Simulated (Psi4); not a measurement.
**TPSSh/cc-pVDZ (density fitting, sweep point 7) run of CHCl2F (dichlorofluoromethane)**

We compute a single-point energy of CHCl2F (dichlorofluoromethane). 

The results are computed with Psi4 1.11.

### 1 The system as given

CHCl2F has 5 atoms, charge 0, and is taken as a singlet. As SMILES, `FC(Cl)Cl`. Geometry: relaxed at PBE0-D4/def2-TZVP.

Bond lengths: F1–C2 1.340 Å, C2–Cl3 1.759 Å, C2–Cl4 1.759 Å, C2–H5 1.088 Å. Angles: F1–C2–Cl3 109.4°, F1–C2–Cl4 109.4°, Cl3–C2–Cl4 111.6°, F1–C2–H5 109.7°, Cl3–C2–H5 108.4°, Cl4–C2–H5 108.4°.

### 2 The energy at TPSSh/cc-pVDZ (density fitting, sweep point 7)

The input, calc.dat:

```
memory 1.6 GB

molecule geom {
  F     -0.590600     0.132500     1.230400
  C      0.006400     0.099400     0.030700
  Cl     1.459900    -0.886800     0.126900
  Cl    -1.120400    -0.525200    -1.167100
  H      0.294600     1.106400    -0.262500
  symmetry c1
}

set {
  basis cc-pVDZ
  scf_type df
  guess sapgau
}

e, wfn = energy("tpssh", return_wfn=True)
```

Command:

```console
psi4 -i calc.dat -o calc.out -n 1
```

calc.out:

```text
Psi4 1.11 release

   => Loading Basis Set <=

    Name: CC-PVDZ
    Role: ORBITAL
    Keyword: BASIS

         ---------------------------------------------------------
                                   SCF
                              RKS Reference
                        1 Threads,   1525 MiB Core
         ---------------------------------------------------------

  ==> Geometry <==

    Molecular point group: c1
    Full point group: C1

    Geometry (in Angstrom), charge = 0, multiplicity = 1:

       Center              X                  Y                   Z               Mass
    ------------   -----------------  -----------------  -----------------  -----------------
         F           -0.600656251474     0.569513487678     1.356892268144    18.998403162730
         C           -0.003656251474     0.536413487678     0.157192268144    12.000000000000
         CL           1.449843748526    -0.449786512322     0.253392268144    34.968852682000
         CL          -1.130456251474    -0.088186512322    -1.040607731856    34.968852682000
         H            0.284543748526     1.543413487678    -0.136007731856     1.007825032230

  Running in c1 symmetry.

[... 138 lines left out ...]
                           Total Energy        Delta E     RMS |[F,P]|
[... 2 lines left out ...]
   @DF-RKS iter   2: -1057.77416243492144    6.27842e-01   2.09520e-02 ADIIS/DIIS
[... 1 line left out ...]
   @DF-RKS iter   4: -1058.97969425745032   -1.29297e-03   4.49308e-04 ADIIS/DIIS
[... 1 line left out ...]
   @DF-RKS iter   6: -1058.98014947877641   -2.29356e-05   4.28730e-05 DIIS
[... 1 line left out ...]
   @DF-RKS iter   8: -1058.98015271694135   -1.68673e-07   1.23026e-06 DIIS
[... 1 line left out ...]
  Energy and wave function converged.
[... 26 lines left out ...]
    Final Occupation by Irrep:
              A
    DOCC [    25 ]
    NA   [    25 ]
    NB   [    25 ]

  @DF-RKS Final Energy: -1058.98015272080761

   => Energetics <=

    Nuclear Repulsion Energy =            211.9542605242942557
    One-Electron Energy =               -1883.8026230265502363
    Two-Electron Energy =                 678.6285930061947056
    DFT Exchange-Correlation Energy =     -65.7603832247463487
    Empirical Dispersion Energy =           0.0000000000000000
    VV10 Nonlocal Energy =                  0.0000000000000000
    Total Energy =                      -1058.9801527208076095

Computation Completed

Properties will be evaluated at   0.000000,   0.000000,   0.000000 [a0]

Properties computed using the SCF density matrix

 Multipole Moments:

 ------------------------------------------------------------------------------------
     Multipole            Electronic (a.u.)      Nuclear  (a.u.)        Total (a.u.)
 ------------------------------------------------------------------------------------

 L = 1.  Multiply by 2.5417464519 to convert [e a0] to [Debye]
 Dipole X            :         -0.4022892            0.5410048            0.1387157
 Dipole Y            :         -0.9374009            1.4021284            0.4647275
 Dipole Z            :          0.5401515           -0.6868901           -0.1467386
 Magnitude           :                                                    0.5067010

 ------------------------------------------------------------------------------------

	total time  =          4 seconds =       0.07 minutes

    Psi4 run time: 0:00:04.21
```

Wall time 5.1 s (1 thread of AMD EPYC 9R45 (Zen 5), shared host); peak memory 0.71 GiB.

### 3 Results

Level: TPSSh/cc-pVDZ (density fitting, sweep point 7).

| quantity | value |
| --- | --- |
| total energy | -1058.98015 Eh |
| dipole moment | 1.29 D |
| HOMO energy | -8.26 eV |
| LUMO energy | -0.52 eV |
| HOMO–LUMO gap | 7.73 eV |
